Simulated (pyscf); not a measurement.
## Concerted two-bond exchange: H₃C–SiH₂–CH₃ (SMILES C[SiH2]C) -> H₃C–SiH₂–CH₃ (SMILES C[SiH2]C)

Gas phase, singlet surface, charge 0. Bonds broken: C1–H7, Si2–H4. Bonds formed: C1–H4, Si2–H7. Single points on ωB97X-D3(BJ)/def2-SVP structures (PySCF, gas phase). Correlated levels are frozen-core, on RHF or UHF. ΔMP2 is the change of the MP2 total energy from the triple- to the quadruple-zeta basis.

Transition state (Å):

```xyz
11

C     -0.3757    -0.8048    -1.1620
Si    -0.8581     0.7078    -0.3377
C     -1.4199     0.8375     1.4375
H     -2.3065     0.0421    -0.9948
H     -0.3862    -1.7748    -0.6426
H     -0.0491    -0.8442    -2.2122
H      0.8294     0.5205    -0.0376
H     -0.8026     1.9592    -1.1449
H     -0.7405     1.4919     2.0077
H     -1.4144    -0.1584     1.9090
H     -2.4467     1.2355     1.4864
```

One imaginary mode, 1569i cm⁻¹; descent along it reached the two sides named.

```csv
bond,change,reactant side (Å),saddle,product side
C1–H7,breaks,1.102,2.115,2.8
Si2–H4,breaks,1.497,1.724,2.496
C1–H4,forms,2.8,2.115,1.102
Si2–H7,forms,2.496,1.724,1.497
```

Electronic energies relative to the reactant's lowest minimum found (kJ/mol):

```csv
level,barrier,reaction energy,reverse barrier
ωB97X-D3(BJ)/def2-TZVP,522.8,0.0,522.8
PBE/def2-TZVP,477.6,0.0,477.6
r²SCAN/def2-TZVP,493.9,0.0,493.9
B3LYP-D3(BJ)/def2-TZVP,494.8,0.0,494.8
PBE0-D3(BJ)/def2-TZVP,507.6,0.0,507.6
M06-2X/def2-TZVP,525.1,0.0,525.1
ωB97M-D3(BJ)/def2-TZVP,513.3,0.0,513.3
HF/def2-TZVP,533.9,0.0,533.9
MP2/def2-QZVPP,550.2,0.0,550.2
CCSD/def2-TZVPP,527.0,0.0,527.0
CCSD(T)/def2-TZVPP,517.8,0.0,517.8
CCSD(T)/def2-TZVPP + ΔMP2(QZVPP),515.6,0.0,515.6
```

With CCSD(T)/def2-TZVPP + ΔMP2(QZVPP) energies and thermal terms (ideal gas, 1 atm, RRHO with modes under 100 cm⁻¹ raised to 100, one conformer, R ln 2 for chiral ones without a mode under 150 cm⁻¹), in kJ/mol:

```json
[
 {"T (K)": "298", "ΔH‡": "489.9", "ΔG‡": "489.7", "ΔH": "0.0", "ΔG": "0.0"},
 {"T (K)": "600", "ΔH‡": "490.8", "ΔG‡": "489.1", "ΔH": "0.0", "ΔG": "0.0"},
 {"T (K)": "900", "ΔH‡": "491.8", "ΔG‡": "488.0", "ΔH": "0.0", "ΔG": "0.0"},
 {"T (K)": "1200", "ΔH‡": "492.1", "ΔG‡": "486.7", "ΔH": "0.0", "ΔG": "0.0"}
]
```

From the product side, CH₃• + H₃C–SiH₂• lies, by one bond made or cut, 113.7 kJ/mol under this saddle at ωB97M-D3(BJ)/def2-TZVP. The same reactants have a lower exit, to CH₃• + H₃C–SiH₂• (no saddle counted: cutting one bond costs +399.6 kJ/mol at ωB97M-D3(BJ)/def2-TZVP, against +513.3 kJ/mol here). This is the saddle that the search found; another between the same sides may lie lower. One closed-shell reference is unstable to symmetry breaking; treat the single-reference values with care. The CCSD(T) − MP2 part came from the unnamed code, without density fitting, on the same reference.
